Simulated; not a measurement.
Input file:

```yaml
crystal:
  periodic: [false, false, false]
  atoms:
    - {symbol: Cl, position_ang: [0.000000, -0.196247, 1.153603]}
    - {symbol: C, position_ang: [0.000000, 0.995453, -0.204776]}
    - {symbol: Si, position_ang: [0.000000, -0.250678, -1.372761]}
    - {symbol: H, position_ang: [0.000000, 2.025789, 0.114595]}
basis:
  gaussian: {orbitals: cc-pVDZ}
correlation: {method: fic_mrcisd_q, electrons: valence, active_space: {window: {electrons: 2, orbitals: 2}, states: [{multiplicity: 1, irrep: Sigma, weights: [1]}]}}
```

```sh
$ dft run in.yaml --threads 1 --pin off --events-out ev --progress --plain --max-ram 2393MiB
```

**Question.** How does this run end?

**Answer.** Stopped by an error. The input was made wrong on purpose (irrep not in the group), so the run isn't a sound calculation of what was asked.
```
the irreps are read with x along [0.000, 1.000, 0.000], y along [0.000, 0.000, 1.000] and z along [1.000, 0.000, 0.000] of the geometry given
1074 factors; integrals over basis functions are off by at most 2.0e-7 eV
mean field evaluation 1: about -21408.2162 eV, gradient 1.8e1 eV
mean field evaluation 2: about -21408.2734 eV, gradient 1.8e1 eV
mean field evaluation 4: about -21409.4476 eV, gradient 2.6e0 eV
mean field evaluation 8: about -21409.4819 eV, gradient 2.0e-1 eV
mean field -21409.48245866 eV, -786.7839684874 hartree, gradient 9.0e-6 eV, S^2 0.000000; 0 other end points of the search recorded, 0 dependent functions left out; unrestricted orbitals would lower it
reference -21409.48245866 eV, -786.7839684874 hartree; 19, 19 occupied and 36, 36 virtual orbitals, 1074 factors
Error: the irrep Sigma is not accepted for these orbitals, which take A', A'', or 1 to 2
```

The calculation behind this (4 atoms in its input) lasted 1.4 s of wall time on one thread of Arm Neoverse N1. The host was shared with other jobs. The program was a development build.
